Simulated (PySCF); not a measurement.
Molecule: `C=CO`, C₂H₄O.

Cartesian coordinates in Å; atom numbers follow the order of the lines, from 1:
```xyz
7

C     0.900    0.449   -0.294
C    -0.136   -0.206    0.230
O    -1.354   -0.250   -0.352
H     0.806    0.989   -1.239
H     1.858    0.451    0.225
H    -0.037   -0.748    1.181
H    -1.945   -0.787    0.182
```

Geometry PBE0-D3(BJ)/def2-SVP throughout; GIAO in PySCF, gas phase, one conformer, non-relativistic; equivalent atoms averaged; functional PBE0.

(1) How do the absolute shieldings σ depend on the basis set? (ppm; last column core-seconds on shared hosts with different chips, so compare them loosely)

(2) Which nucleus moves most, in ppm?

(3) Taking the largest basis, pcSseg-2 (164 functions), as the yardstick, rank the others by their worst heavy-atom deviation.

Results:

(1) 
| basis set | functions | C2 | C1 | O3 | H6 | H4 | H5 | H7 | core-s |
| --- | --- | --- | --- | --- | --- | --- | --- | --- | --- |
| STO-3G | 19 | 114.4 | 151.8 | 280.5 | 27.35 | 28.43 | 28.53 | 30.19 | 1.5 |
| 6-31G | 35 | 58.9 | 108.7 | 217.0 | 25.87 | 27.76 | 28.26 | 29.88 | 3.1 |
| pcSseg-0 | 35 | 34.1 | 91.9 | 209.5 | 26.11 | 27.93 | 28.46 | 30.27 | 1.8 |
| 6-31G* | 50 | 55.5 | 109.1 | 226.9 | 25.45 | 27.67 | 28.10 | 29.27 | 4.3 |
| def2-SVP | 62 | 50.6 | 106.8 | 229.0 | 25.06 | 26.95 | 27.49 | 28.63 | 3.7 |
| cc-pVDZ | 62 | 52.6 | 109.5 | 226.5 | 24.84 | 26.92 | 27.40 | 28.73 | 2.9 |
| pcSseg-1 | 71 | 30.9 | 91.2 | 210.1 | 24.70 | 26.60 | 27.16 | 28.11 | 4.2 |
| 6-311+G(2d,p) | 105 | 34.7 | 95.7 | 214.0 | 24.67 | 26.98 | 27.50 | 28.62 | 6.4 |
| aug-cc-pVDZ | 105 | 49.7 | 107.7 | 227.4 | 24.43 | 26.80 | 27.23 | 28.32 | 4.5 |
| def2-TZVP | 117 | 33.4 | 95.7 | 215.2 | 24.67 | 26.98 | 27.41 | 28.56 | 7.5 |
| IGLO-III | 145 | 27.1 | 89.9 | 210.4 | 24.51 | 26.86 | 27.31 | 28.28 | 6.6 |
| cc-pVTZ | 146 | 35.5 | 96.8 | 214.2 | 24.50 | 26.82 | 27.22 | 28.14 | 6.6 |
| pcSseg-2 | 164 | 26.2 | 89.1 | 210.3 | 24.40 | 26.65 | 27.13 | 27.91 | 5.7 |

(2) C2 (alkene carbon bearing oxygen): from 26.2 ppm with pcSseg-2 to 114.4 ppm with STO-3G. The smallest spread is 1.40 ppm, at H5. Proton shifts span only some 12 ppm, so a few tenths of a ppm matter as much there as several ppm in carbon.

(3) IGLO-III 0.9 ppm (145 functions), pcSseg-1 4.7 ppm (71 functions), def2-TZVP 7.2 ppm (117 functions), pcSseg-0 7.9 ppm (35 functions), 6-311+G(2d,p) 8.5 ppm (105 functions), cc-pVTZ 9.4 ppm (146 functions), aug-cc-pVDZ 23.5 ppm (105 functions), def2-SVP 24.4 ppm (62 functions), cc-pVDZ 26.4 ppm (62 functions), 6-31G* 29.4 ppm (50 functions), 6-31G 32.8 ppm (35 functions), STO-3G 88.2 ppm (19 functions).

A small basis that lands close on one nucleus may do so by chance; judge by the trend and by all nuclei.

Hardware for the timed runs behind this: one thread of Arm Neoverse V1 or Intel Xeon 6975P-C (where recorded). Some machines were shared with other jobs.
